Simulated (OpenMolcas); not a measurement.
# NH3S (Thiohydroxylamine), step by step

We compute the energy (UHF/STO-3G), then a single-point energy (CASSCF(2,2)/STO-3G), then a single-point energy (CASPT2(2,2)/STO-3G), then the energy (SC-NEVPT2(2,2)/STO-3G), then a single-point energy (MRCI(2,2)/STO-3G) of NH3S (Thiohydroxylamine). 

The calculation is run with OpenMolcas 26.06.

## Step 1: Starting point

The species is NH3S (5 atoms), meant as a singlet with charge 0. As SMILES, `NS`. The N1–H3 distance was set to 1.522 Å, away from the relaxed value. At this shape a bond of the SMILES string is far longer than usual.

Bond lengths: N1–S2 1.719 Å, N1–H4 1.015 Å, S2–H5 1.338 Å. Angles: N1–S2–H5 95.5°, S2–N1–H4 109.7°. A long bond or contact: N1–H3 1.522 Å.

## Step 2: The energy at UHF/STO-3G (run 1)

step1.input

```
&GATEWAY
BasLib = $CurrDir
Coord
5
angstrom
N       -0.251663      -0.110744      -0.535274
S        0.079367       1.351026       0.306756
H        0.015040      -1.300690       0.375430
H       -1.224893      -0.128064      -0.822784
H        1.026537       1.775096      -0.538434
Basis = STO-3G
Group = NoSym
&SEWARD
&SCF
UHF
Scramble = 0.25
PrOrbitals = 1 1
```

The basis set STO-3G is read from a file made from the Basis Set Exchange's data (not shown).

Launch:

```
$ export MOLCAS_MEM=1860
$ pymolcas step1.input > step1.log
```

What it wrote:

```text
--- Start Module: gateway ---
[...]
--- Stop Module: gateway /rc=_RC_ALL_IS_WELL_ ---
--- Start Module: seward ---
[...]
      Basis functions           17
--- Stop Module: seward /rc=_RC_ALL_IS_WELL_ ---
[...]
--- Start Module: scf ---
[...]
       Convergence after  27 Iterations
[...]
::    Total SCF energy                               -448.5085760863
[...]
      Total spin, S                                     0.2746729928
[...]
      Total electronic charge=   26.000000
      Total            charge=   -0.000000
[...]
      Dipole Moment (debye):
      Origin of the operator (angstrom)=   -0.0239    0.8570    0.0269
                   X= -6.5347E-01               Y=  2.4728E-01               Z=  1.9164E-01           Total=  7.2449E-01
      Quadrupole Moment (debye*angstrom):
[...]
--- Stop Module: scf /rc=_RC_ALL_IS_WELL_ ---
[...]
```

Wall time 3.3 s (1 thread of Intel Xeon Platinum 8259CL at 2.50GHz (Skylake/Cascade Lake), shared host); peak memory 0.37 GiB.

## Step 3: The energy at CASSCF(2,2)/STO-3G (run 2)

step2.input

```
&GATEWAY
  BASLIB = $CurrDir
  COORD
  5
  angstrom
  N       -0.251663      -0.110744      -0.535274
  S        0.079367       1.351026       0.306756
  H        0.015040      -1.300690       0.375430
  H       -1.224893      -0.128064      -0.822784
  H        1.026537       1.775096      -0.538434
  BASIS = STO-3G
  GROUP = NoSym

&SEWARD

&RASSCF
  FILEORB = $CurrDir/step1.UnaOrb
  SPIN = 1
  NACTEL = 2 0 0
  INACTIVE = 12
  RAS2 = 2
  ORBLISTING = Nothing
```

The basis set STO-3G is read from a file made from the Basis Set Exchange's data (not shown).

Launch:

```
$ export MOLCAS_MEM=1860
$ pymolcas step2.input > step2.log
```

What it wrote:

```text
--- Start Module: gateway ---
[...]
--- Stop Module: gateway /rc=_RC_ALL_IS_WELL_ ---
--- Start Module: seward ---
[...]
      Basis functions           17
--- Stop Module: seward /rc=_RC_ALL_IS_WELL_ ---
[...]
--- Start Module: rasscf ---
[...]
      Number of active orbitals                  2
[...]
      Spin quantum number                      0.0
[...]
      Active orbitals                            2
[...]
      Number of CSFs                             3
[...]
      Number of root(s) required                 1
[...]
      Convergence after 11 iterations
[...]
      printout of CI-coefficients larger than  0.05 for root  1
      energy=    -448.556621
      conf/sym  11     Coeff  Weight
             1  20   0.96551 0.93221
             3  02  -0.26036 0.06779
      Natural orbitals and occupation numbers for root  1
      sym 1:   1.864427   0.135573
      ************************************************************************************************************************
      *                                                    Final results                                                     *
[...]
::    RASSCF root number  1 Total energy:   -448.55662129
[...]
      Total electronic charge=   26.000000
      Total            charge=   -0.000000
[...]
      Dipole Moment (debye):
      Origin of the operator (angstrom)=   -0.0239    0.8570    0.0269
                   X= -6.5494E-01               Y=  2.0737E-01               Z=  2.1920E-01           Total=  7.2111E-01
      Quadrupole Moment (debye*angstrom):
[...]
--- Stop Module: rasscf /rc=_RC_ALL_IS_WELL_ ---
[...]
```

It took 3.3 s on 1 thread of Intel Xeon Platinum 8259CL at 2.50GHz (Skylake/Cascade Lake), shared host; peak memory 0.37 GiB.

## Step 4: A single-point energy at CASPT2(2,2)/STO-3G (run 3)

step3.inp

```
* H3NS CASPT2
>>> EXPORT MOLCAS_PRINT=2

&GATEWAY
 BasLib=$CurrDir
 Coord
 5
 angstrom
 N       -0.251663      -0.110744      -0.535274
 S        0.079367       1.351026       0.306756
 H        0.015040      -1.300690       0.375430
 H       -1.224893      -0.128064      -0.822784
 H        1.026537       1.775096      -0.538434
 Basis=STO-3G
 Group=NoSym

&SEWARD

&RASSCF
 FileOrb=$CurrDir/step2.RasOrb
 Spin=1
 Nactel=2 0 0
 Inactive=12
 Ras2=2
 OrbListing=Nothing

&CASPT2
 Imaginary=0.1
 Frozen=6
```

The basis set STO-3G is read from a file made from the Basis Set Exchange's data (not shown).

Launch:

```
$ export MOLCAS_MEM=1860
$ pymolcas step3.inp > step3.log
```

What it wrote:

```text
--- Start Module: gateway ---
[...]
--- Stop Module: gateway /rc=_RC_ALL_IS_WELL_ ---
[...]
      Basis functions           17
[...]
--- Start Module: rasscf ---
[...]
      Number of active orbitals                  2
[...]
      Spin quantum number                      0.0
[...]
      Active orbitals                            2
[...]
      Number of CSFs                             3
[...]
      Number of root(s) required                 1
[...]
      Convergence after  4 iterations
[...]
      printout of CI-coefficients larger than  0.05 for root  1
      energy=    -448.556621
      conf/sym  11     Coeff  Weight
             1  20   0.96551 0.93221
             3  02  -0.26036 0.06779
      Natural orbitals and occupation numbers for root  1
      sym 1:   1.864429   0.135571
      ************************************************************************************************************************
      *                                                    Final results                                                     *
[...]
::    RASSCF root number  1 Total energy:   -448.55662129
[...]
      Total electronic charge=   26.000000
      Total            charge=   -0.000000
[...]
      Dipole Moment (debye):
      Origin of the operator (angstrom)=   -0.0239    0.8570    0.0269
                   X= -6.5491E-01               Y=  2.0750E-01               Z=  2.1919E-01           Total=  7.2111E-01
      Quadrupole Moment (debye*angstrom):
[...]
--- Stop Module: rasscf /rc=_RC_ALL_IS_WELL_ ---
[...]
--- Start Module: caspt2 ---
[...]
 ###    WARNING: User changed nr of frozen orbitals.                         ###
 ###############################################################################
[...]
      E2 (Variational):          -0.0605067202
      Total energy:            -448.6171280139
[...]
      Reference weight:           0.97193
[...]
::    CASPT2 Root  1     Total energy:   -448.61712801
[...]
--- Stop Module: caspt2 /rc=_RC_ALL_IS_WELL_ ---
[...]
```

It took 3.6 s on 1 thread of Intel Xeon Platinum 8259CL at 2.50GHz (Skylake/Cascade Lake), shared host; peak memory 0.37 GiB.

## Step 5: The energy at SC-NEVPT2(2,2)/STO-3G (run 4)

step4.inp

```
&GATEWAY
 BasLib = $CurrDir
 Coord
 5
 angstrom
 N       -0.251663      -0.110744      -0.535274
 S        0.079367       1.351026       0.306756
 H        0.015040      -1.300690       0.375430
 H       -1.224893      -0.128064      -0.822784
 H        1.026537       1.775096      -0.538434
 Basis = STO-3G
 Group = NoSym

&SEWARD

&RASSCF
 FileOrb = $CurrDir/step2.RasOrb
 Spin = 1
 Nactel = 2 0 0
 Inactive = 12
 Ras2 = 2
 OrbListing = Nothing

&CASPT2
 SC-NEVPT2
 Frozen = 6
```

The basis set STO-3G is read from a file made from the Basis Set Exchange's data (not shown).

Launch:

```
$ export MOLCAS_MEM=1860
$ pymolcas step4.inp > step4.log
```

What it wrote:

```text
--- Start Module: gateway ---
[...]
--- Stop Module: gateway /rc=_RC_ALL_IS_WELL_ ---
[...]
      Basis functions           17
[...]
--- Start Module: rasscf ---
[...]
      Number of active orbitals                  2
[...]
      Spin quantum number                      0.0
[...]
      Active orbitals                            2
[...]
      Number of CSFs                             3
[...]
      Number of root(s) required                 1
[...]
      Convergence after  4 iterations
[...]
      printout of CI-coefficients larger than  0.05 for root  1
      energy=    -448.556621
      conf/sym  11     Coeff  Weight
             1  20   0.96551 0.93221
             3  02  -0.26036 0.06779
      Natural orbitals and occupation numbers for root  1
      sym 1:   1.864429   0.135571
      ************************************************************************************************************************
      *                                                    Final results                                                     *
[...]
::    RASSCF root number  1 Total energy:   -448.55662129
[...]
      Total electronic charge=   26.000000
      Total            charge=   -0.000000
[...]
      Dipole Moment (debye):
      Origin of the operator (angstrom)=   -0.0239    0.8570    0.0269
                   X= -6.5491E-01               Y=  2.0750E-01               Z=  2.1919E-01           Total=  7.2111E-01
      Quadrupole Moment (debye*angstrom):
[...]
--- Stop Module: rasscf /rc=_RC_ALL_IS_WELL_ ---
--- Start Module: caspt2 ---
[...]
 ###    WARNING: User changed nr of frozen orbitals.                         ###
 ###############################################################################
[...]
      E2 (Variational):          -0.0608328076
[...]
      E2 (Variational):          -0.0607692638
      Total energy:            -448.6173905575
[...]
      Reference weight:           0.97144
[...]
::    SC-NEVPT2 Root  1     Total energy:   -448.61739056
[...]
--- Stop Module: caspt2 /rc=_RC_ALL_IS_WELL_ ---
[...]
```

Run time: 2.4 s. Hardware: 1 thread of Intel Xeon Platinum 8259CL at 2.50GHz (Skylake/Cascade Lake), shared host; peak memory 0.37 GiB.

## Step 6: A single-point energy at MRCI(2,2)/STO-3G (run 5)

step5.input

```
* H3NS MRCI

&GATEWAY
 BasLib = $CurrDir
 Coord
 5
 angstrom
 N       -0.251663      -0.110744      -0.535274
 S        0.079367       1.351026       0.306756
 H        0.015040      -1.300690       0.375430
 H       -1.224893      -0.128064      -0.822784
 H        1.026537       1.775096      -0.538434
 Basis = STO-3G
 Group = NoSym

&SEWARD

&RASSCF
 FileOrb = $CurrDir/step2.RasOrb
 Spin = 1
 Nactel = 2 0 0
 Inactive = 12
 Ras2 = 2
 OrbListing = Nothing

&MOTRA
 LumOrb
 Frozen = 6

&GUGA
 Electrons = 14
 Spin = 1
 Inactive = 6
 Active = 2
 CIAll = 1

&MRCI
 SDCI
```

The basis set STO-3G is read from a file made from the Basis Set Exchange's data (not shown).

Launch:

```
$ export MOLCAS_MEM=1860
$ pymolcas step5.input > step5.log
```

What it wrote:

```text
--- Start Module: gateway ---
[...]
--- Stop Module: gateway /rc=_RC_ALL_IS_WELL_ ---
[...]
      Basis functions           17
[...]
      Number of active orbitals                  2
[...]
      Spin quantum number                      0.0
[...]
      Active orbitals                            2
[...]
      Number of CSFs                             3
[...]
      Number of root(s) required                 1
[...]
      Convergence after  4 iterations
[...]
      printout of CI-coefficients larger than  0.05 for root  1
      energy=    -448.556621
      conf/sym  11     Coeff  Weight
             1  20   0.96551 0.93221
             3  02  -0.26036 0.06779
      Natural orbitals and occupation numbers for root  1
      sym 1:   1.864429   0.135571
      ************************************************************************************************************************
      *                                                    Final results                                                     *
[...]
::    RASSCF root number  1 Total energy:   -448.55662129
[...]
      Dipole Moment (debye):
      Origin of the operator (angstrom)=   -0.0239    0.8570    0.0269
                   X= -6.5491E-01               Y=  2.0750E-01               Z=  2.1919E-01           Total=  7.2111E-01
      Quadrupole Moment (debye*angstrom):
[...]
      *** WARNING: Default frozen orbitals is overwritten by user input.
      *** Default values:   6
[...]
--- Start Module: guga ---
[...]
--- Stop Module: guga /rc=_RC_ALL_IS_WELL_ ---
--- Start Module: mrci ---
[...]
       (But an ACPF correction will be computed)
       USE THE DEFAULT ACPF G-VALUE GFAC=  0.14285714285714285
[...]
                      CI ENERGY:  -448.63635587
[...]
                ACPF CORRECTION:    -0.00372786
[...]
      Total electronic charge=   26.000000
      Total            charge=   -0.000000
[...]
     ACPF CORRECTION:     -0.00372786
[...]
  CI State   1     Total energy:   -448.63635587     QDav:     -0.00438333     QACPF:     -0.00372786
[...]
--- Stop Module: mrci /rc=_RC_ALL_IS_WELL_ ---
[...]
```

Run time: 3.3 s. Hardware: 1 thread of Intel Xeon Platinum 8259CL at 2.50GHz (Skylake/Cascade Lake), shared host; peak memory 0.37 GiB.

## Step 7: Results

```
                                                    quantity          value
                             run 1, UHF/STO-3G: total energy  -448.50858 Eh
                            run 1, UHF/STO-3G: dipole moment         0.72 D
                              run 1, UHF/STO-3G: HOMO energy       -7.28 eV
                              run 1, UHF/STO-3G: LUMO energy        8.85 eV
                            run 1, UHF/STO-3G: HOMO–LUMO gap       16.12 eV
                                     run 1, UHF/STO-3G: ⟨S²⟩          0.350
                     run 2, CASSCF(2,2)/STO-3G: total energy  -448.55662 Eh
   run 2, CASSCF(2,2)/STO-3G: dipole moment (CASSCF density)         0.72 D
                     run 3, CASPT2(2,2)/STO-3G: total energy  -448.61713 Eh
   run 3, CASPT2(2,2)/STO-3G: dipole moment (CASSCF density)         0.72 D
                  run 4, SC-NEVPT2(2,2)/STO-3G: total energy  -448.61739 Eh
run 4, SC-NEVPT2(2,2)/STO-3G: dipole moment (CASSCF density)         0.72 D
                       run 5, MRCI(2,2)/STO-3G: total energy  -448.63636 Eh
     run 5, MRCI(2,2)/STO-3G: dipole moment (CASSCF density)         0.72 D
```

**Reading.** ⟨S²⟩ (run 1, UHF/STO-3G) is 0.35 where a pure singlet has 0.00: the reference is spin-contaminated. Mulliken charges (run 1, UHF/STO-3G) run from -0.36 on N1 to +0.19 on S2. Mulliken charges (run 3, CASPT2(2,2)/STO-3G) of the CASSCF density run from -0.36 on N1 to +0.19 on S2; they depend strongly on the basis.
